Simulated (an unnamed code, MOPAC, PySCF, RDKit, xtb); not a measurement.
Noncovalent pair: H2O (SMILES O) (first 3 atoms) with ClF (SMILES FCl); geometry from B3LYP-D3(BJ)/def2-TZVP, rigid monomers moved along the line of their centres of mass till O1···Cl5 is 4.41 Å.
(charge 0, multiplicity 1):
```csv
atom,x (Å),y (Å),z (Å)
O,-0.3291,0.4642,0.0271
H,-0.7149,-0.3333,-0.3545
H,0.5468,0.5502,-0.3677
F,0.7039,-0.9250,5.8529
Cl,0.4005,-0.5151,4.2626
```

```
level                                                                 interaction energy (kJ/mol)  minus MP2/CBS(aug-cc-pV(T+d)Z, aug-cc-pV(Q+d)Z) + ΔCCSD(T)/aug-cc-pV(T+d)Z  cost
--------------------------------------------------------------------  ---------------------------  --------------------------------------------------------------------------  ----
MMFF94                                                                                       -0.6                                                                         3.0     -
UFF                                                                                          -0.5                                                                         3.0     -
GFN-FF                                                                                       -3.2                                                                         0.3     -
AM1                                                                                          -1.6                                                                         1.9     -
PM3                                                                                          -1.8                                                                         1.7     -
PM6                                                                                          -0.9                                                                         2.6     -
PM7                                                                                          -2.1                                                                         1.4     -
GFN1-xTB                                                                                     -1.9                                                                         1.6     -
HF/3-21G (no counterpoise)                                                                   -3.2                                                                         0.3     -
HF/6-31G*                                                                                    -3.8                                                                        -0.3     -
HF/6-31G* (no counterpoise)                                                                  -4.1                                                                        -0.5     -
HF/aug-cc-pV(D+d)Z                                                                           -3.5                                                                         0.0     -
HF/aug-cc-pV(Q+d)Z                                                                           -3.4                                                                         0.1     -
PBE/def2-TZVPPD                                                                              -3.3                                                                         0.2    ×1
PBE-D3(BJ)/def2-TZVPPD                                                                       -3.7                                                                        -0.2    ×1
PBE-D4/def2-TZVPPD                                                                           -3.8                                                                        -0.3    ×1
r2SCAN-D3(BJ)/def2-TZVPPD                                                                    -3.6                                                                         0.0    ×2
r2SCAN-D4/def2-TZVPPD                                                                        -3.5                                                                         0.0    ×2
B3LYP/6-31G*                                                                                 -3.0                                                                         0.5     -
B3LYP/6-31G* (no counterpoise)                                                               -3.4                                                                         0.1     -
B3LYP/6-311+G** (no counterpoise)                                                            -3.7                                                                        -0.2     -
B3LYP-D3(BJ)/def2-TZVPPD                                                                     -3.4                                                                         0.1    ×1
B3LYP-D4/def2-TZVPPD                                                                         -3.5                                                                         0.1    ×1
PBE0/def2-TZVPPD                                                                             -3.2                                                                         0.3    ×1
PBE0-D3(BJ)/def2-TZVPPD                                                                      -3.7                                                                        -0.2    ×1
PBE0-D4/def2-TZVPPD                                                                          -3.7                                                                        -0.2    ×1
M06-2X/6-31G* (no counterpoise)                                                              -3.8                                                                        -0.3     -
wB97X-V/def2-TZVPPD                                                                          -3.6                                                                         0.0    ×3
wB97M-V/def2-TZVPPD                                                                          -3.6                                                                        -0.1    ×4
MP2/6-31G*                                                                                   -3.6                                                                        -0.1     -
MP2/6-31G* (no counterpoise)                                                                 -3.9                                                                        -0.4     -
MP2/aug-cc-pV(D+d)Z                                                                          -3.5                                                                         0.0     -
MP2/aug-cc-pV(T+d)Z                                                                          -3.5                                                                         0.0     -
MP2/aug-cc-pV(Q+d)Z                                                                          -3.6                                                                         0.0    ×3
SCS-MP2/aug-cc-pV(D+d)Z                                                                      -3.4                                                                         0.1     -
SCS-MP2/aug-cc-pV(T+d)Z                                                                      -3.4                                                                         0.1     -
SCS-MP2/aug-cc-pV(Q+d)Z                                                                      -3.4                                                                         0.1     -
CCSD/aug-cc-pV(T+d)Z                                                                         -3.5                                                                         0.1     -
CCSD(T)/aug-cc-pV(D+d)Z                                                                      -3.5                                                                         0.1    ×5
MP2/CBS(aug-cc-pV(T+d)Z, aug-cc-pV(Q+d)Z) + ΔCCSD(T)/aug-cc-pV(T+d)Z                         -3.5                                                                         0.0   ×50
```

 The comparison column counts from a level with limits of its own.

The rows run from -4.1 (HF/6-31G* (no counterpoise)) to -0.5 kJ/mol (UFF). From aug-cc-pV(D+d)Z to aug-cc-pV(Q+d)Z MP2 changes by 0.0. The dispersion term adds -0.4 in PBE-D3(BJ), -0.5 in PBE-D4, -0.5 in PBE0-D3(BJ). The 4 functionals in def2-TZVPPD without D3 or D4 span 0.4, from wB97M-V to PBE0.

Counterpoise-corrected where a basis set is named; no monomer relaxation. Rows marked so take none. RDKit's UFF carries no charges.

Frozen-core correlation. CBS: X⁻³ extrapolation of the correlation energy, Hartree–Fock from the larger set. Rows in 3-21G, 6-311+G**, 6-31G* carry no dispersion term and start afresh at each structure (6-31G* with six Cartesian d functions). MP2/6-31G* freezes PySCF's default core. The state that AM1, PM3, PM6, PM7 reach isn't checked; PM7 holds dispersion and hydrogen-bond terms.

Programs: the unnamed code with Gaussian orbitals; MOPAC for AM1, PM3, PM6, PM7 (differences of heats of formation); PySCF for 3-21G rows, 6-311+G** rows, 6-31G* rows, the dispersion terms; RDKit for the force fields; xtb for the GFN methods.

Costs are rough ratios of core time to PBE/def2-TZVPPD (about 2.4 s over the structures, on one shared machine); a dash marks a level with no comparable run of its own.
